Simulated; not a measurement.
We consider wurtzite ZnSe (metastable phase), described by r²SCAN-D4 (plane waves, PAW).

Numerical settings: plane-wave cutoff 560 eV, 12×12×6 k mesh (along the axes of the cell as run), Fermi–Dirac smearing 0.01 eV, scalar-relativistic PAW data made under PBE.

A third-order Birch–Murnaghan fit to the energies gives V0 = 22.496 Å³/atom, B0 = 66.8 GPa, B′ = 4.4.

| V (Å³/atom) | P (GPa) |
|---|---|
| 21.596 | ? |
| 22.046 | ? |
| 22.496 | 0.000 |
| 22.946 | -1.268 |
| 23.396 | -2.405 |

### Question
Estimate the withheld pressures from this fit; the answers are the runs' own values.

### Answer

- 21.596, P (GPa): 2.985
- 22.046, P (GPa): 1.412

The formula P = (3/2) B0 (x^(7/3) − x^(5/3)) [1 + (3/4)(B′ − 4)(x^(2/3) − 1)] with x = V0/V meets the computed pressures within 0.01 GPa when these rounded values are put in.

Shape and atoms are relaxed at each volume.

Note: the bulk modulus comes from volumes at which shape and atoms were relaxed.

Static lattice: no zero-point or thermal effects.
